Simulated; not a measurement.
Input file:

```yaml
crystal:
  periodic: [false, false, false]
  atoms:
    - {symbol: B, position_ang: [0.000000, 0.000000, 2.965667]}
    - {symbol: Al, position_ang: [0.000000, 0.000000, -0.694333]}
    - {symbol: H, position_ang: [0.000000, 0.000000, -2.271333]}
basis:
  gaussian: {orbitals: def2-SVP}
magnetization: {spin_polarized: false, initial_magnetization: 3}
correlation: {method: fic_mrcisd_q, electrons: valence, active_space: {window: {electrons: 7, orbitals: 7}}}
```

```sh
$ dft run in.yaml --threads 1 --pin off --events-out ev --progress --plain --max-ram 2393MiB
```

Output:

```
355 factors; integrals over basis functions are off by at most 1.2e-3 eV
mean field evaluation 1: about -7258.3448 eV, gradient 5.6e0 eV
mean field evaluation 2: about -7258.3462 eV, gradient 5.6e0 eV
mean field evaluation 4: about -7259.0455 eV, gradient 1.9e0 eV
mean field evaluation 8: about -7259.1641 eV, gradient 2.2e-1 eV
mean field evaluation 16: about -7260.7306 eV, gradient 1.2e-1 eV
mean field evaluation 32: about -7260.6532 eV, gradient 5.4e-4 eV
mean field evaluation 64: about -7260.5874 eV, gradient 1.4e-1 eV
mean field evaluation 96: about -7260.6529 eV, gradient 1.6e-1 eV
mean field evaluation 128: about -7258.5678 eV, gradient 6.8e0 eV
mean field evaluation 160: about -7259.1611 eV, gradient 1.7e-1 eV
mean field -7260.73071940 eV, -266.8269324380 hartree, gradient 1.1e-6 eV, S^2 3.750000; 17 other end points of the search recorded, 0 dependent functions left out
reference -7260.73071940 eV, -266.8269324380 hartree; 11, 8 occupied and 26, 29 virtual orbitals, 355 factors
state -7261.67563893 eV, -266.8616575900 hartree
...
contracted CI cycle   1: correlation 0.00000000 eV, 0.0000000000 hartree, residual 9.92e0 eV
contracted CI cycle   2: correlation -2.18643057 eV, -0.0803498414 hartree, residual 2.12e0 eV
contracted CI cycle   3: correlation -2.32324467 eV, -0.0853776668 hartree, residual 7.77e-1 eV
contracted CI cycle   4: correlation -2.34294861 eV, -0.0861017735 hartree, residual 3.54e-1 eV
contracted CI cycle   5: correlation -2.34637503 eV, -0.0862276918 hartree, residual 1.33e-1 eV
contracted CI cycle   6: correlation -2.34679083 eV, -0.0862429723 hartree, residual 4.61e-2 eV
contracted CI cycle   7: correlation -2.34684803 eV, -0.0862450744 hartree, residual 1.53e-2 eV
contracted CI cycle   8: correlation -2.34685486 eV, -0.0862453253 hartree, residual 5.63e-3 eV
contracted CI cycle   9: correlation -2.34685584 eV, -0.0862453614 hartree, residual 2.33e-3 eV
contracted CI cycle  10: correlation -2.34685600 eV, -0.0862453673 hartree, residual 1.01e-3 eV
state -7261.31221752 eV, -266.8483020996 hartree; corrected -7263.83670154 eV, -266.9410751761 hartree
state -7261.31221752 eV, -266.8483020996 hartree; corrected -7263.83670154 eV, -266.9410751761 hartree
the orbitals are reached from a further start. From the first start the search ends at -7261.67535534 eV, -266.8616471685 hartree
WARN: the results are in doubt because another end's mean lies 0.363 eV lower, and its corrected mean 0.059 eV higher
Total energy: -7263.83670154 eV, -266.9410751761 hartree
In doubt: another end's mean lies 0.363 eV lower, and its corrected mean 0.059 eV higher
```

Natural occupations: 1.9948 1.9234 1.0065 0.6885 0.6885 0.3491 0.3491.

Ran on 1 thread of Arm Neoverse N1, shared host: 22 s wall, 0.15 GiB peak host memory.
